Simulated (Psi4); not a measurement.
# C2N2 (bisisocyanide) at PBE0/aug-cc-pVDZ (density fitting with cc-pvdz-jkfit, sweep point 2)

Aim: the vertical singlet–triplet gap of C2N2 (bisisocyanide) at PBE0/aug-cc-pVDZ (density fitting with cc-pvdz-jkfit, sweep point 2), from 2 runs. The job is set up through a Python script.

The results are computed with Psi4 1.11.

2 further runs of the same task are left out: 2 set aside as unsound or not needed.

### 1 The molecule

The species is C2N2 (4 atoms), meant as a singlet with charge 0. SMILES: `[C-]#[N+][N+]#[C-]`. The shape is that of a GFN2-xTB optimisation.

Bond lengths: C1–N2 1.168 Å, N2–N3 1.267 Å, N3–C4 1.168 Å. Angles: C1–N2–N3 180.0°, N2–N3–C4 180.0°.

### 2 The energy at PBE0/aug-cc-pVDZ (density fitting with cc-pvdz-jkfit, sweep point 2)

File c2n2.py:

```python
import psi4

psi4.set_memory('1600 MB')
psi4.set_num_threads(1)
psi4.set_output_file('output.dat', False)

geom = psi4.geometry("""
0 1
C     -0.609790     1.674090     0.264450
N     -0.214360     0.588630     0.092920
N      0.214160    -0.588700    -0.093000
C      0.609980    -1.674030    -0.264370
units angstrom
symmetry c1
""")

psi4.set_options({
    'puream': True,
    'scf_type': 'df',
    'dft_radial_points': 99,
    'dft_spherical_points': 590,
    'df_basis_scf': 'cc-pvdz-jkfit',
})

energy_value, wavefunction = psi4.energy("pbe0/aug-cc-pVDZ", return_wfn=True)
print(f'total energy {energy_value:.8f} hartree = {energy_value * 27.211386:.5f} eV')
```

Command:

```sh
$ python c2n2.py
```

output.dat, shortened:

```text
[...]
  Running in c1 symmetry.
[...]
  Nuclear repulsion =   82.079012321178936
[...]
  Multiplicity = 1
[...]
  Nalpha       = 13
  Nbeta        = 13
[...]
    Number of basis functions: 92
[...]
   @DF-RKS iter   1:  -185.25383434193165   -4.83499e-01   4.77121e-03 DIIS/ADIIS
[...]
   @DF-RKS iter   6:  -185.34625149491379   -4.68146e-07   6.83737e-07 DIIS
[...]
    Orbital Energies [Eh]
    ---------------------
    Doubly Occupied:
       1A    -14.537979     2A    -14.537627     3A    -10.340514
       4A    -10.340462     5A     -1.159647     6A     -0.997527
       7A     -0.850838     8A     -0.547924     9A     -0.547924
      10A     -0.385142    11A     -0.385142    12A     -0.383713
      13A     -0.370122
[...]
  @DF-RKS Final Energy:  -185.34625149491379
   => Energetics <=
    Nuclear Repulsion Energy =             82.0790123211789364
    One-Electron Energy =                -410.9146940902412553
    Two-Electron Energy =                 161.9015515583306808
    DFT Exchange-Correlation Energy =     -18.4121212841821453
    Empirical Dispersion Energy =           0.0000000000000000
    VV10 Nonlocal Energy =                  0.0000000000000000
    Total Energy =                       -185.3462514949137869
[...]
 Multipole Moments:
 ------------------------------------------------------------------------------------
     Multipole            Electronic (a.u.)      Nuclear  (a.u.)        Total (a.u.)
 ------------------------------------------------------------------------------------
 L = 1.  Multiply by 2.5417464519 to convert [e a0] to [Debye]
 Dipole X            :         -0.0000909            0.0000005           -0.0000904
 Dipole Y            :         -0.0000664            0.0000002           -0.0000662
 Dipole Z            :         -0.0000472            0.0000002           -0.0000470
 Magnitude           :                                                    0.0001215
[...]
```

The script printed:

```text
total energy -185.34625149 hartree = -5043.52839 eV
```

Run time: 6.3 s. Hardware: 1 thread of Intel Xeon Platinum 8488C (Sapphire Rapids), shared host; peak memory 0.82 GiB.

### 3 The triplet at the same level

File calc.py:

```python
import psi4

psi4.set_memory('1600 MB')
psi4.set_num_threads(1)
psi4.set_output_file('output.dat', False)

mol = psi4.geometry("""
0 3
C     -0.609790     1.674090     0.264450
N     -0.214360     0.588630     0.092920
N      0.214160    -0.588700    -0.093000
C      0.609980    -1.674030    -0.264370
units angstrom
symmetry c1
""")

psi4.set_options({
    'reference': 'uks',
    'puream': True,
    'scf_type': 'df',
    'dft_radial_points': 99,
    'dft_spherical_points': 590,
    'df_basis_scf': 'cc-pvdz-jkfit',
    'maxiter': 150,
})

result, w = psi4.energy("pbe0/aug-cc-pVDZ", return_wfn=True)
print(f'total energy {result:.8f} hartree = {result * 27.211386:.5f} eV')
for k, v in sorted(psi4.core.scalar_variables().items()):
    print(f'{k:45s} {v:18.10f}')
```

Command:

```sh
$ python calc.py
```

output.dat, shortened:

```text
[...]
  Running in c1 symmetry.
[...]
  Nuclear repulsion =   82.079012321178936
[...]
  Multiplicity = 3
[...]
  Nalpha       = 14
  Nbeta        = 12
[...]
    Number of basis functions: 92
[...]
   @DF-UKS iter   1:  -185.02260806575879   -2.52273e-01   5.35488e-03 ADIIS/DIIS
[...]
   @DF-UKS iter  10:  -185.14413956926887   -1.86602e-08   6.85421e-07 DIIS
[...]
   @S^2 Observed:                2.039099009E+00
[...]
    Orbital Energies [Eh]
    ---------------------
    Alpha Occupied:
       1A    -14.529901     2A    -14.529518     3A    -10.346244
       4A    -10.346198     5A     -1.139948     6A     -0.987957
       7A     -0.841866     8A     -0.539028     9A     -0.531634
      10A     -0.443288    11A     -0.430049    12A     -0.395587
      13A     -0.381615    14A     -0.167862
    Alpha Virtual:
      15A     -0.086204    16A      0.013443    17A      0.022733
      18A      0.037102    19A      0.041864    20A      0.049401
      21A      0.053642    22A      0.062136    23A      0.093119
      24A      0.098405    25A      0.106546    26A      0.139202
[...]
  @DF-UKS Final Energy:  -185.14413956926887
   => Energetics <=
    Nuclear Repulsion Energy =             82.0790123211789364
    One-Electron Energy =                -410.9315890816959609
    Two-Electron Energy =                 162.1170676914827880
    DFT Exchange-Correlation Energy =     -18.4086305002346258
    Empirical Dispersion Energy =           0.0000000000000000
    VV10 Nonlocal Energy =                  0.0000000000000000
    Total Energy =                       -185.1441395692688729
[...]
 Multipole Moments:
 ------------------------------------------------------------------------------------
     Multipole            Electronic (a.u.)      Nuclear  (a.u.)        Total (a.u.)
 ------------------------------------------------------------------------------------
 L = 1.  Multiply by 2.5417464519 to convert [e a0] to [Debye]
 Dipole X            :         -0.0001987            0.0000005           -0.0001982
 Dipole Y            :          0.0005258            0.0000002            0.0005260
 Dipole Z            :          0.0000748            0.0000002            0.0000751
 Magnitude           :                                                    0.0005671
[...]
```

Standard output:

```text
total energy -185.14413957 hartree = -5038.02865 eV
CURRENT ENERGY                                   -185.1441395693
CURRENT REFERENCE ENERGY                         -185.1441395693
DD SOLVATION ENERGY                                 0.0000000000
DFT FUNCTIONAL TOTAL ENERGY                      -185.1441395693
DFT TOTAL ENERGY                                 -185.1441395693
DFT VV10 ENERGY                                     0.0000000000
DFT XC ENERGY                                     -18.4086305002
GRID ELECTRONS ALPHA                               14.0000000001
GRID ELECTRONS BETA                                11.9999999998
GRID ELECTRONS TOTAL                               25.9999999999
NUCLEAR REPULSION ENERGY                           82.0790123212
ONE-ELECTRON ENERGY                              -410.9315890817
PCM POLARIZATION ENERGY                             0.0000000000
PE ENERGY                                           0.0000000000
SCF ITERATION ENERGY                             -185.1441395693
SCF ITERATIONS                                     10.0000000000
SCF TOTAL ENERGY                                 -185.1441395693
TWO-ELECTRON ENERGY                               162.1170676915
XC GRID RADIAL POINTS                              99.0000000000
XC GRID SPHERICAL POINTS                          590.0000000000
XC GRID TOTAL POINTS                           227932.0000000000
```

It took 12 s on 1 thread of Intel Xeon Platinum 8488C (Sapphire Rapids), shared host; peak memory 0.83 GiB.

### 4 Outcome

At PBE0/aug-cc-pVDZ (density fitting with cc-pvdz-jkfit, sweep point 2):

| quantity | value |
| --- | --- |
| singlet: total energy | -185.34625 Eh |
| singlet: dipole moment | 0.00 D |
| singlet: HOMO energy | -10.07 eV |
| singlet: LUMO energy | -1.93 eV |
| singlet: HOMO–LUMO gap | 8.14 eV |
| triplet: total energy | -185.14414 Eh |
| triplet: dipole moment | 0.00 D |
| triplet: HOMO energy (highest over α and β) | -4.57 eV |
| triplet: ⟨S²⟩ | 2.039 |
| vertical energy of the triplet above the singlet | 5.500 eV |

In words: At this shape the triplet lies 5.50 eV (531 kJ/mol) above the singlet.
